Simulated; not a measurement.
## B (model structure, started from the hcp type, P6₃/mmc, No. 194, 2 atoms in the cell): lattice parameter c by level of theory

No measured value is used here. At every level the cell relaxed to flat triangular boron sheets (a about 1.71 Å), stacked c/2 apart, so c measures the spacing of weakly bound layers and not an hcp metal's c.

```
level (code)         value (Å)
-------------------  ---------
PBE                 …
PBEsol          6.999
PBE-D3(BJ)      6.756
r²SCAN          7.519
```

Question: Some entries are withheld; supply them.

Answer: 
- PBE, value (Å): 8.961 (roughly: without a dispersion term the energy hardly changes with c here)

The program's density-functional and Hartree–Fock values are scalar-relativistic unless marked +SOC, with PAW data made under PBE.

A model structure was made by putting elements into a prototype or built by hand; it is no filed structure, need not be a known phase, and can be a saddle point held by its symmetry.
